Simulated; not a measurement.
Born–Oppenheimer molecular dynamics of C2O2 (4 atoms, charge 0, multiplicity 1). It goes on from the last frame of an earlier run, with new velocities.

Level of theory: RKS LDA/6-31G*.

| Quantity | Value |
| --- | --- |
| ensemble | NVE (velocity Verlet) |
| time step | 2 fs |
| steps asked | 166 |
| starting velocities drawn for | 400 K |
| seed | 894626 |

Frames 4 fs apart, positions in Å, forces in eV/Å.

Velocities at 160.0 fs (Å/ps):

```
O -1.30 -0.65 -1.21
C 1.30 -0.12 6.85
C 3.06 3.14 -6.10
O -1.97 -1.62 0.65
```

```xyz
4
Properties=species:S:1:pos:R:3:forces:R:3 time_fs=160.0 energy_less_start_eV=0.034 T=287
O 0.553 1.060 1.964 -0.01 0.32 -0.08
C 0.569 -0.051 2.216 0.01 -0.32 0.02
C 0.526 -0.076 -1.524 1.05 3.40 1.66
O 0.227 -1.047 -1.976 -1.05 -3.41 -1.60
4
Properties=species:S:1:pos:R:3:forces:R:3 time_fs=164.0 energy_less_start_eV=-0.009 T=421
O 0.547 1.058 1.959 0.01 -0.47 0.11
C 0.574 -0.052 2.243 -0.01 0.47 -0.17
C 0.543 -0.048 -1.541 -0.42 -1.32 -0.50
O 0.215 -1.065 -1.978 0.42 1.32 0.55
4
Properties=species:S:1:pos:R:3:forces:R:3 time_fs=168.0 energy_less_start_eV=0.036 T=272
O 0.542 1.052 1.955 0.01 -0.30 0.07
C 0.579 -0.048 2.268 -0.01 0.30 -0.13
C 0.555 -0.033 -1.562 -0.98 -2.92 -1.10
O 0.207 -1.073 -1.977 0.98 2.92 1.15
4
Properties=species:S:1:pos:R:3:forces:R:3 time_fs=172.0 energy_less_start_eV=-0.002 T=392
O 0.537 1.044 1.951 -0.02 0.45 -0.15
C 0.584 -0.041 2.292 0.02 -0.45 0.10
C 0.557 -0.051 -1.596 0.53 1.52 0.62
O 0.207 -1.057 -1.966 -0.53 -1.52 -0.57
4
Properties=species:S:1:pos:R:3:forces:R:3 time_fs=176.0 energy_less_start_eV=0.023 T=311
O 0.532 1.039 1.946 -0.01 0.12 -0.06
C 0.589 -0.039 2.317 0.01 -0.12 0.01
C 0.565 -0.051 -1.623 0.99 2.73 0.97
O 0.202 -1.054 -1.960 -0.99 -2.73 -0.93
4
Properties=species:S:1:pos:R:3:forces:R:3 time_fs=180.0 energy_less_start_eV=0.023 T=311
O 0.527 1.035 1.941 0.03 -0.53 0.18
C 0.595 -0.037 2.342 -0.03 0.52 -0.22
C 0.583 -0.023 -1.639 -0.88 -2.35 -0.67
O 0.190 -1.072 -1.961 0.88 2.36 0.72
4
Properties=species:S:1:pos:R:3:forces:R:3 time_fs=184.0 energy_less_start_eV=0.022 T=314
O 0.522 1.027 1.937 0.00 -0.09 0.02
C 0.600 -0.031 2.364 0.00 0.09 -0.06
C 0.592 -0.020 -1.662 -0.89 -2.30 -0.60
O 0.184 -1.071 -1.957 0.89 2.31 0.64
4
Properties=species:S:1:pos:R:3:forces:R:3 time_fs=188.0 energy_less_start_eV=0.031 T=283
O 0.517 1.018 1.934 -0.04 0.46 -0.22
C 0.605 -0.023 2.386 0.04 -0.47 0.18
C 0.591 -0.042 -1.692 1.14 2.83 0.76
O 0.186 -1.052 -1.947 -1.14 -2.83 -0.72
4
Properties=species:S:1:pos:R:3:forces:R:3 time_fs=192.0 energy_less_start_eV=0.004 T=366
O 0.511 1.012 1.928 0.01 -0.10 0.02
C 0.610 -0.020 2.410 -0.01 0.09 -0.06
C 0.603 -0.034 -1.714 0.61 1.46 0.37
O 0.179 -1.055 -1.943 -0.61 -1.45 -0.33
4
Properties=species:S:1:pos:R:3:forces:R:3 time_fs=196.0 energy_less_start_eV=0.050 T=220
O 0.506 1.006 1.923 0.05 -0.50 0.22
C 0.615 -0.016 2.433 -0.05 0.49 -0.26
C 0.621 -0.009 -1.731 -1.28 -2.98 -0.56
O 0.167 -1.070 -1.942 1.28 2.99 0.59
4
Properties=species:S:1:pos:R:3:forces:R:3 time_fs=200.0 energy_less_start_eV=0.005 T=368
O 0.501 0.996 1.919 -0.01 0.10 -0.08
C 0.620 -0.006 2.453 0.02 -0.11 0.05
C 0.625 -0.018 -1.754 -0.55 -1.25 -0.18
O 0.165 -1.061 -1.936 0.55 1.25 0.22
4
Properties=species:S:1:pos:R:3:forces:R:3 time_fs=204.0 energy_less_start_eV=0.055 T=204
O 0.496 0.986 1.915 -0.05 0.38 -0.24
C 0.625 0.002 2.473 0.05 -0.39 0.21
C 0.623 -0.038 -1.779 1.63 3.58 0.57
O 0.168 -1.042 -1.928 -1.63 -3.58 -0.53
```

Of the whole run (332 fs, mean temperature of the second half 283 K): The conserved energy stayed within 1.4 meV per atom of its start (net change 0.99 meV per atom), so the integration is sound. A run of 0.33 ps of so small a system gives no equilibrium averages.

Run time: 2.9 min on 1 CPU thread of a shared host.
